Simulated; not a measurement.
# C2O2: geometry and frequencies at several levels, part 2 of 3

Wanted for C2O2: geometry and frequencies at several levels.

Gaussian bases. The steps go on from the part before.

## Step 11: Relaxation, PBE0-D4/def2-TZVPP

input.yaml reads:

```yaml
crystal:
  periodic: [false, false, false]
  atoms:
    - { symbol: C, position_ang: [-1.84096414, -1.61287196, 0.3059739] }
    - { symbol: O, position_ang: [-0.96552927, -0.91797044, 0.53952183] }
    - { symbol: C, position_ang: [0.85195427, 1.27998489, -0.8430321] }
    - { symbol: O, position_ang: [1.71397914, 1.13623751, -0.10860364] }
basis:
  gaussian: { orbitals: def2-TZVPP }
hamiltonian:
  xc: pbe0
  dispersion: d4
relax:
  f_tol: 0.002
  max_steps: 150
```

Started as:

```console
$ dft run input.yaml --threads 2 --pin off --max-ram 5120MiB --backend cpu --events-out ev --progress --plain --runs-dir out
```

The log of the run:

```text
Warning: RAYON_NUM_THREADS=2 ignored (pool sized by the plan → 2); use --threads N
The last accepted step is kept in <dir> (removed where the run ends without a failure and the disk answers)
Engine: dft, aarch64-unknown-linux-gnu
Functional definition: PBE0
  parameter a = 0.25
  parameter kappa = 0.804
  parameter beta = 0.06672455060314922
  exchange = (1 - a)*pbe_x(kappa = kappa, mu = beta*pi^2/3) + a*exact_x
  correlation = pbe_c(beta = beta)
662 factors; their error is unknown
mean field evaluation 1: about -6159.1105 eV, gradient 4.6e1 eV
mean field evaluation 2: about -6150.2452 eV, gradient 8.6e1 eV
mean field evaluation 4: about -6162.2815 eV, gradient 8.9e-1 eV
mean field evaluation 8: about -6162.3048 eV, gradient 2.3e-1 eV
mean field -6162.30480582 eV, -226.4605246536 hartree, gradient 2.9e-5 eV, S^2 0.000000; 0 other end points of the search recorded, 0 dependent functions left out
the calculation of the forces begins
reference -6162.30483044 eV, -226.4605255585 hartree; 14, 14 occupied and 110, 110 virtual orbitals, 662 factors
relax step   1: F+E_penalty+E_count = -6162.33830392 eV  Δ(F+E_penalty+E_count) = +0.000e0 eV  max|allowed force component| = 1.675e0 eV/Å  Δτ_max = 0.0000 Å  (24 SCF iters, accepted)
these checks for a lower state are left out or cut short: starts, cluster_reference, orbital_swaps, neighbouring_geometries, increment
662 factors; their error is unknown
mean field evaluation 16: about -6161.5447 eV, gradient 1.6e1 eV
mean field -6162.33775892 eV, -226.4617356579 hartree, gradient 2.5e-5 eV, S^2 0.000000; 0 other end points of the search recorded, 0 dependent functions left out
the calculation of the forces begins
reference -6162.33778408 eV, -226.4617365825 hartree; 14, 14 occupied and 110, 110 virtual orbitals, 662 factors
relax step   2: F+E_penalty+E_count = -6162.36799057 eV  Δ(F+E_penalty+E_count) = -2.969e-2 eV  max|allowed force component| = 9.325e-1 eV/Å  Δτ_max = 0.1950 Å  (32 SCF iters, accepted)
these checks for a lower state are left out or cut short: starts, cluster_reference, orbital_swaps, neighbouring_geometries, increment
662 factors; their error is unknown
mean field -6162.34250515 eV, -226.4619100786 hartree, gradient 1.3e-5 eV, S^2 0.000000; 0 other end points of the search recorded, 0 dependent functions left out
the calculation of the forces begins
reference -6162.34253029 eV, -226.4619110025 hartree; 14, 14 occupied and 110, 110 virtual orbitals, 662 factors
relax step   3: F+E_penalty+E_count = -6162.37255190 eV  Δ(F+E_penalty+E_count) = -4.561e-3 eV  max|allowed force component| = 7.416e-1 eV/Å  Δτ_max = 0.0351 Å  (29 SCF iters, accepted)
these checks for a lower state are left out or cut short: starts, cluster_reference, orbital_swaps, neighbouring_geometries, increment
662 factors; their error is unknown
mean field evaluation 32: about -6162.3254 eV, gradient 1.2e-2 eV
mean field -6162.34753980 eV, -226.4620950986 hartree, gradient 1.4e-5 eV, S^2 0.000000; 0 other end points of the search recorded, 0 dependent functions left out
the calculation of the forces begins
reference -6162.34756482 eV, -226.4620960181 hartree; 14, 14 occupied and 110, 110 virtual orbitals, 662 factors
relax step   4: F+E_penalty+E_count = -6162.37803070 eV  Δ(F+E_penalty+E_count) = -5.479e-3 eV  max|allowed force component| = 4.623e-1 eV/Å  Δτ_max = 0.0289 Å  (29 SCF iters, accepted)
these checks for a lower state are left out or cut short: starts, cluster_reference, orbital_swaps, neighbouring_geometries, increment
662 factors; their error is unknown
mean field -6162.34994098 eV, -226.4621833402 hartree, gradient 2.2e-5 eV, S^2 0.000000; 0 other end points of the search recorded, 0 dependent functions left out
the calculation of the forces begins
reference -6162.34996579 eV, -226.4621842519 hartree; 14, 14 occupied and 110, 110 virtual orbitals, 662 factors
relax step   5: F+E_penalty+E_count = -6162.38137247 eV  Δ(F+E_penalty+E_count) = -3.342e-3 eV  max|allowed force component| = 7.793e-2 eV/Å  Δτ_max = 0.0438 Å  (27 SCF iters, accepted)
these checks for a lower state are left out or cut short: starts, cluster_reference, orbital_swaps, neighbouring_geometries, increment
662 factors; their error is unknown
mean field -6162.35029909 eV, -226.4621965004 hartree, gradient 2.7e-5 eV, S^2 0.000000; 0 other end points of the search recorded, 0 dependent functions left out
the calculation of the forces begins
reference -6162.35032392 eV, -226.4621974128 hartree; 14, 14 occupied and 110, 110 virtual orbitals, 662 factors
relax step   6: F+E_penalty+E_count = -6162.38143705 eV  Δ(F+E_penalty+E_count) = -6.458e-5 eV  max|allowed force component| = 1.367e-2 eV/Å  Δτ_max = 0.0182 Å  (28 SCF iters, accepted)
these checks for a lower state are left out or cut short: starts, cluster_reference, orbital_swaps, neighbouring_geometries, increment
662 factors; their error is unknown
mean field -6162.35033243 eV, -226.4621977258 hartree, gradient 2.5e-5 eV, S^2 0.000000; 0 other end points of the search recorded, 0 dependent functions left out
the calculation of the forces begins
reference -6162.35035724 eV, -226.4621986376 hartree; 14, 14 occupied and 110, 110 virtual orbitals, 662 factors
relax step   7: F+E_penalty+E_count = -6162.38146452 eV  Δ(F+E_penalty+E_count) = -2.746e-5 eV  max|allowed force component| = 2.895e-2 eV/Å  Δτ_max = 0.0065 Å  (28 SCF iters, accepted)
these checks for a lower state are left out or cut short: starts, cluster_reference, orbital_swaps, neighbouring_geometries, increment
662 factors; their error is unknown
mean field evaluation 64: about -6162.3502 eV, gradient 1.4e-5 eV
mean field -6162.35018093 eV, -226.4621921581 hartree, gradient 1.4e-5 eV, S^2 0.000000; 0 other end points of the search recorded, 0 dependent functions left out
the calculation of the forces begins
reference -6162.35020569 eV, -226.4621930680 hartree; 14, 14 occupied and 110, 110 virtual orbitals, 662 factors
relax step   8: F+E_penalty+E_count = -6162.38139075 eV  Δ(F+E_penalty+E_count) = +7.376e-5 eV  max|allowed force component| = 1.547e-1 eV/Å  Δτ_max = 0.0273 Å  (29 SCF iters, rejected (line search))
these checks for a lower state are left out or cut short: starts, cluster_reference, orbital_swaps, neighbouring_geometries, increment
662 factors; their error is unknown
mean field -6162.35033041 eV, -226.4621976513 hartree, gradient 2.4e-5 eV, S^2 0.000000; 0 other end points of the search recorded, 0 dependent functions left out
the calculation of the forces begins
reference -6162.35035518 eV, -226.4621985619 hartree; 14, 14 occupied and 110, 110 virtual orbitals, 662 factors
relax step   9: F+E_penalty+E_count = -6162.38152434 eV  Δ(F+E_penalty+E_count) = -5.983e-5 eV  max|allowed force component| = 4.747e-3 eV/Å  Δτ_max = 0.0136 Å  (28 SCF iters, accepted)
these checks for a lower state are left out or cut short: starts, cluster_reference, orbital_swaps, neighbouring_geometries, increment
662 factors; their error is unknown
mean field -6162.35009571 eV, -226.4621890263 hartree, gradient 1.4e-5 eV, S^2 0.000000; 0 other end points of the search recorded, 0 dependent functions left out
the calculation of the forces begins
reference -6162.35012044 eV, -226.4621899351 hartree; 14, 14 occupied and 110, 110 virtual orbitals, 662 factors
relax step  10: F+E_penalty+E_count = -6162.38131113 eV  Δ(F+E_penalty+E_count) = +2.132e-4 eV  max|allowed force component| = 1.901e-1 eV/Å  Δτ_max = 0.0310 Å  (29 SCF iters, rejected (line search))
these checks for a lower state are left out or cut short: starts, cluster_reference, orbital_swaps, neighbouring_geometries, increment
662 factors; their error is unknown
mean field -6162.35032618 eV, -226.4621974961 hartree, gradient 1.4e-5 eV, S^2 0.000000; 0 other end points of the search recorded, 0 dependent functions left out
the calculation of the forces begins
reference -6162.35035096 eV, -226.4621984065 hartree; 14, 14 occupied and 110, 110 virtual orbitals, 662 factors
relax step  11: F+E_penalty+E_count = -6162.38152931 eV  Δ(F+E_penalty+E_count) = -4.969e-6 eV  max|allowed force component| = 3.660e-3 eV/Å  Δτ_max = 0.0017 Å  (29 SCF iters, accepted)
these checks for a lower state are left out or cut short: starts, cluster_reference, orbital_swaps, neighbouring_geometries, increment
662 factors; their error is unknown
mean field -6162.35010886 eV, -226.4621895096 hartree, gradient 1.4e-5 eV, S^2 0.000000; 0 other end points of the search recorded, 0 dependent functions left out
the calculation of the forces begins
reference -6162.35013357 eV, -226.4621904179 hartree; 14, 14 occupied and 110, 110 virtual orbitals, 662 factors
relax step  12: F+E_penalty+E_count = -6162.38133554 eV  Δ(F+E_penalty+E_count) = +1.938e-4 eV  max|allowed force component| = 1.697e-1 eV/Å  Δτ_max = 0.0303 Å  (29 SCF iters, rejected (line search))
these checks for a lower state are left out or cut short: starts, cluster_reference, orbital_swaps, neighbouring_geometries, increment
662 factors; their error is unknown
mean field evaluation 96: about -6162.3503 eV, gradient 2.2e-1 eV
mean field -6162.35032760 eV, -226.4621975481 hartree, gradient 2.4e-5 eV, S^2 0.000000; 0 other end points of the search recorded, 0 dependent functions left out
the calculation of the forces begins
reference -6162.35035234 eV, -226.4621984575 hartree; 14, 14 occupied and 110, 110 virtual orbitals, 662 factors
relax step  13: F+E_penalty+E_count = -6162.38155673 eV  Δ(F+E_penalty+E_count) = -2.741e-5 eV  max|allowed force component| = 7.882e-4 eV/Å  Δτ_max = 0.0091 Å  (28 SCF iters, accepted)
these checks for a lower state are left out or cut short: starts, cluster_reference, orbital_swaps, neighbouring_geometries, increment
662 factors; their error is unknown
mean field -6162.35020789 eV, -226.4621931489 hartree, gradient 1.4e-5 eV, S^2 0.000000; 0 other end points of the search recorded, 0 dependent functions left out
the calculation of the forces begins
reference -6162.35023257 eV, -226.4621940559 hartree; 14, 14 occupied and 110, 110 virtual orbitals, 662 factors
relax step  14: F+E_penalty+E_count = -6162.38145311 eV  Δ(F+E_penalty+E_count) = +1.036e-4 eV  max|allowed force component| = 1.141e-1 eV/Å  Δτ_max = 0.0245 Å  (29 SCF iters, rejected (line search))
these checks for a lower state are left out or cut short: starts, cluster_reference, orbital_swaps, neighbouring_geometries, increment
662 factors; their error is unknown
mean field -6162.35034580 eV, -226.4621982170 hartree, gradient 2.2e-5 eV, S^2 0.000000; 0 other end points of the search recorded, 0 dependent functions left out
the calculation of the forces begins
reference -6162.35037051 eV, -226.4621991250 hartree; 14, 14 occupied and 110, 110 virtual orbitals, 662 factors
relax step  15: F+E_penalty+E_count = -6162.38158135 eV  Δ(F+E_penalty+E_count) = -2.463e-5 eV  max|allowed force component| = 2.141e-2 eV/Å  Δτ_max = 0.0119 Å  (28 SCF iters, accepted)
these checks for a lower state are left out or cut short: starts, cluster_reference, orbital_swaps, neighbouring_geometries, increment
662 factors; their error is unknown
mean field -6162.35035276 eV, -226.4621984730 hartree, gradient 2.3e-5 eV, S^2 0.000000; 0 other end points of the search recorded, 0 dependent functions left out
the calculation of the forces begins
reference -6162.35037745 eV, -226.4621993801 hartree; 14, 14 occupied and 110, 110 virtual orbitals, 662 factors
relax step  16: F+E_penalty+E_count = -6162.38159223 eV  Δ(F+E_penalty+E_count) = -1.088e-5 eV  max|allowed force component| = 3.657e-2 eV/Å  Δτ_max = 0.0096 Å  (27 SCF iters, accepted)
these checks for a lower state are left out or cut short: starts, cluster_reference, orbital_swaps, neighbouring_geometries, increment
662 factors; their error is unknown
mean field evaluation 128: about -6162.3504 eV, gradient 1.3e-5 eV
mean field -6162.35041154 eV, -226.4622006328 hartree, gradient 1.3e-5 eV, S^2 0.000000; 0 other end points of the search recorded, 0 dependent functions left out
the calculation of the forces begins
reference -6162.35043620 eV, -226.4622015393 hartree; 14, 14 occupied and 110, 110 virtual orbitals, 662 factors
relax step  17: F+E_penalty+E_count = -6162.38161310 eV  Δ(F+E_penalty+E_count) = -2.087e-5 eV  max|allowed force component| = 2.358e-2 eV/Å  Δτ_max = 0.0081 Å  (29 SCF iters, accepted)
these checks for a lower state are left out or cut short: starts, cluster_reference, orbital_swaps, neighbouring_geometries, increment
662 factors; their error is unknown
mean field -6162.35038668 eV, -226.4621997192 hartree, gradient 2.2e-5 eV, S^2 0.000000; 0 other end points of the search recorded, 0 dependent functions left out
the calculation of the forces begins
reference -6162.35041130 eV, -226.4622006243 hartree; 14, 14 occupied and 110, 110 virtual orbitals, 662 factors
relax step  18: F+E_penalty+E_count = -6162.38163469 eV  Δ(F+E_penalty+E_count) = -2.159e-5 eV  max|allowed force component| = 2.776e-2 eV/Å  Δτ_max = 0.0119 Å  (28 SCF iters, accepted)
these checks for a lower state are left out or cut short: starts, cluster_reference, orbital_swaps, neighbouring_geometries, increment
662 factors; their error is unknown
mean field -6162.35040893 eV, -226.4622005369 hartree, gradient 2.3e-5 eV, S^2 0.000000; 0 other end points of the search recorded, 0 dependent functions left out
the calculation of the forces begins
reference -6162.35043351 eV, -226.4622014405 hartree; 14, 14 occupied and 110, 110 virtual orbitals, 662 factors
relax step  19: F+E_penalty+E_count = -6162.38162845 eV  Δ(F+E_penalty+E_count) = +6.235e-6 eV  max|allowed force component| = 7.559e-2 eV/Å  Δτ_max = 0.0178 Å  (28 SCF iters, rejected (line search))
these checks for a lower state are left out or cut short: starts, cluster_reference, orbital_swaps, neighbouring_geometries, increment
662 factors; their error is unknown
mean field -6162.35041578 eV, -226.4622007888 hartree, gradient 2.4e-5 eV, S^2 0.000000; 0 other end points of the search recorded, 0 dependent functions left out
the calculation of the forces begins
reference -6162.35044039 eV, -226.4622016931 hartree; 14, 14 occupied and 110, 110 virtual orbitals, 662 factors
relax step  20: F+E_penalty+E_count = -6162.38164925 eV  Δ(F+E_penalty+E_count) = -1.457e-5 eV  max|allowed force component| = 2.056e-2 eV/Å  Δτ_max = 0.0086 Å  (29 SCF iters, accepted)
these checks for a lower state are left out or cut short: starts, cluster_reference, orbital_swaps, neighbouring_geometries, increment
662 factors; their error is unknown
mean field -6162.35040288 eV, -226.4622003146 hartree, gradient 2.2e-5 eV, S^2 0.000000; 0 other end points of the search recorded, 0 dependent functions left out
the calculation of the forces begins
reference -6162.35042746 eV, -226.4622012179 hartree; 14, 14 occupied and 110, 110 virtual orbitals, 662 factors
relax step  21: F+E_penalty+E_count = -6162.38165890 eV  Δ(F+E_penalty+E_count) = -9.647e-6 eV  max|allowed force component| = 4.242e-2 eV/Å  Δτ_max = 0.0135 Å  (28 SCF iters, accepted)
these checks for a lower state are left out or cut short: starts, cluster_reference, orbital_swaps, neighbouring_geometries, increment
662 factors; their error is unknown
mean field evaluation 160: about -6162.3504 eV, gradient 3.6e-5 eV
mean field -6162.35043346 eV, -226.4622014387 hartree, gradient 1.3e-5 eV, S^2 0.000000; 0 other end points of the search recorded, 0 dependent functions left out
the calculation of the forces begins
reference -6162.35045803 eV, -226.4622023415 hartree; 14, 14 occupied and 110, 110 virtual orbitals, 662 factors
relax step  22: F+E_penalty+E_count = -6162.38167618 eV  Δ(F+E_penalty+E_count) = -1.729e-5 eV  max|allowed force component| = 1.516e-2 eV/Å  Δτ_max = 0.0067 Å  (28 SCF iters, accepted)
these checks for a lower state are left out or cut short: starts, cluster_reference, orbital_swaps, neighbouring_geometries, increment
662 factors; their error is unknown
mean field -6162.35038479 eV, -226.4621996498 hartree, gradient 1.3e-5 eV, S^2 0.000000; 0 other end points of the search recorded, 0 dependent functions left out
the calculation of the forces begins
reference -6162.35040935 eV, -226.4622005524 hartree; 14, 14 occupied and 110, 110 virtual orbitals, 662 factors
relax step  23: F+E_penalty+E_count = -6162.38168726 eV  Δ(F+E_penalty+E_count) = -1.107e-5 eV  max|allowed force component| = 1.348e-2 eV/Å  Δτ_max = 0.0095 Å  (28 SCF iters, accepted)
these checks for a lower state are left out or cut short: starts, cluster_reference, orbital_swaps, neighbouring_geometries, increment
662 factors; their error is unknown
mean field -6162.35037886 eV, -226.4621994321 hartree, gradient 2.3e-5 eV, S^2 0.000000; 0 other end points of the search recorded, 0 dependent functions left out
the calculation of the forces begins
reference -6162.35040342 eV, -226.4622003347 hartree; 14, 14 occupied and 110, 110 virtual orbitals, 662 factors
relax step  24: F+E_penalty+E_count = -6162.38169187 eV  Δ(F+E_penalty+E_count) = -4.612e-6 eV  max|allowed force component| = 3.375e-2 eV/Å  Δτ_max = 0.0124 Å  (27 SCF iters, accepted)
these checks for a lower state are left out or cut short: starts, cluster_reference, orbital_swaps, neighbouring_geometries, increment
662 factors; their error is unknown
mean field -6162.35040672 eV, -226.4622004559 hartree, gradient 1.3e-5 eV, S^2 0.000000; 0 other end points of the search recorded, 0 dependent functions left out
the calculation of the forces begins
reference -6162.35043128 eV, -226.4622013584 hartree; 14, 14 occupied and 110, 110 virtual orbitals, 662 factors
relax step  25: F+E_penalty+E_count = -6162.38169905 eV  Δ(F+E_penalty+E_count) = -7.176e-6 eV  max|allowed force component| = 1.046e-2 eV/Å  Δτ_max = 0.0016 Å  (29 SCF iters, accepted)
these checks for a lower state are left out or cut short: starts, cluster_reference, orbital_swaps, neighbouring_geometries, increment
662 factors; their error is unknown
mean field -6162.35040233 eV, -226.4622002945 hartree, gradient 2.5e-5 eV, S^2 0.000000; 0 other end points of the search recorded, 0 dependent functions left out
the calculation of the forces begins
reference -6162.35042689 eV, -226.4622011971 hartree; 14, 14 occupied and 110, 110 virtual orbitals, 662 factors
relax step  26: F+E_penalty+E_count = -6162.38170220 eV  Δ(F+E_penalty+E_count) = -3.151e-6 eV  max|allowed force component| = 3.406e-3 eV/Å  Δτ_max = 0.0042 Å  (27 SCF iters, accepted)
these checks for a lower state are left out or cut short: starts, cluster_reference, orbital_swaps, neighbouring_geometries, increment
662 factors; their error is unknown
mean field evaluation 192: about -6162.3223 eV, gradient 1.4e0 eV
mean field -6162.35039625 eV, -226.4622000712 hartree, gradient 1.3e-5 eV, S^2 0.000000; 0 other end points of the search recorded, 0 dependent functions left out
the calculation of the forces begins
reference -6162.35042082 eV, -226.4622009741 hartree; 14, 14 occupied and 110, 110 virtual orbitals, 662 factors
relax step  27: F+E_penalty+E_count = -6162.38170420 eV  Δ(F+E_penalty+E_count) = -2.007e-6 eV  max|allowed force component| = 1.208e-2 eV/Å  Δτ_max = 0.0081 Å  (29 SCF iters, accepted)
these checks for a lower state are left out or cut short: starts, cluster_reference, orbital_swaps, neighbouring_geometries, increment
662 factors; their error is unknown
mean field -6162.35038495 eV, -226.4621996559 hartree, gradient 1.3e-5 eV, S^2 0.000000; 0 other end points of the search recorded, 0 dependent functions left out
the calculation of the forces begins
reference -6162.35040952 eV, -226.4622005589 hartree; 14, 14 occupied and 110, 110 virtual orbitals, 662 factors
relax step  28: F+E_penalty+E_count = -6162.38170538 eV  Δ(F+E_penalty+E_count) = -1.175e-6 eV  max|allowed force component| = 5.009e-3 eV/Å  Δτ_max = 0.0024 Å  (29 SCF iters, accepted)
these checks for a lower state are left out or cut short: starts, cluster_reference, orbital_swaps, neighbouring_geometries, increment
662 factors; their error is unknown
mean field -6162.35039214 eV, -226.4621999200 hartree, gradient 1.3e-5 eV, S^2 0.000000; 0 other end points of the search recorded, 0 dependent functions left out
the calculation of the forces begins
reference -6162.35041671 eV, -226.4622008230 hartree; 14, 14 occupied and 110, 110 virtual orbitals, 662 factors
relax step  29: F+E_penalty+E_count = -6162.38170579 eV  Δ(F+E_penalty+E_count) = -4.116e-7 eV  max|allowed force component| = 3.027e-4 eV/Å  Δτ_max = 0.0025 Å  (28 SCF iters, accepted)
662 factors; their error is unknown
mean field evaluation 224: about -6162.3282 eV, gradient 1.8e-1 eV
mean field -6162.35039214 eV, -226.4621999200 hartree, gradient 1.3e-5 eV, S^2 0.000000; 1 other end points of the search recorded, 0 dependent functions left out
the calculation of the forces begins
reference -6162.35041671 eV, -226.4622008230 hartree; 14, 14 occupied and 110, 110 virtual orbitals, 662 factors
Total energy: -6162.38173036 eV, -226.4633515785 hartree
Atom 0 at    -1.941265    -1.533263     0.260721 Å, force     0.000303     0.000146     0.000089 eV/Å
Atom 1 at    -0.966904    -1.122877     0.641029 Å, force    -0.000278    -0.000119    -0.000103 eV/Å
Atom 2 at     0.911103     1.254547    -0.873407 Å, force    -0.000072    -0.000042    -0.000008 eV/Å
Atom 3 at     1.756507     1.286973    -0.134483 Å, force     0.000048     0.000015     0.000022 eV/Å
Dipole moment:     0.037611     0.005575     0.028187 e Å
```


Relaxation path:

| step | E - E(step 1) (eV) | largest force component (eV/Å) |
| --- | --- | --- |
| 1 | 0.0000 | 1.6747 |
| 2 | -0.0297 | 0.9325 |
| 3 | -0.0342 | 0.7416 |
| 4 | -0.0397 | 0.4623 |
| 5 | -0.0431 | 0.0779 |
| 6 | -0.0431 | 0.0137 |
| 7 | -0.0432 | 0.0290 |
| 8 | -0.0431 | 0.1547 |
| 9 | -0.0432 | 0.0047 |
| 10 | -0.0430 | 0.1901 |
| 11 | -0.0432 | 0.0037 |
| 12 | -0.0430 | 0.1697 |
| 13 | -0.0433 | 0.0008 |
| 14 | -0.0431 | 0.1141 |
| 15 | -0.0433 | 0.0214 |
| 16 | -0.0433 | 0.0366 |
| 17 | -0.0433 | 0.0236 |
| 18 | -0.0433 | 0.0278 |
| 19 | -0.0433 | 0.0756 |
| 20 | -0.0433 | 0.0206 |
| 21 | -0.0434 | 0.0424 |
| 22 | -0.0434 | 0.0152 |
| 23 | -0.0434 | 0.0135 |
| 24 | -0.0434 | 0.0338 |
| 25 | -0.0434 | 0.0105 |
| 26 | -0.0434 | 0.0034 |
| 27 | -0.0434 | 0.0121 |
| 28 | -0.0434 | 0.0050 |
| 29 | -0.0434 | 0.0003 |

Step 1 is the start. Steps 8, 10, 12, 14, 19 were tried and not accepted.

Before: Bond lengths: C1–O2 1.142 Å, C3–O4 1.142 Å.

After: Bond lengths: C1–O2 1.124 Å, C3–O4 1.123 Å.

(Part 2 of 3 ends here.)

Run times: 11 timed runs behind this (inputs of 4 atoms; 1 unconverged or failed) lasted 2.1 to 76 s of wall time each (median 5.3 s), on 2 threads of Arm Neoverse V1. For example: PBE0-D4/def2-TZVPP relaxation, 30 s. The hosts were shared, so the times are rough. The program was a development build.
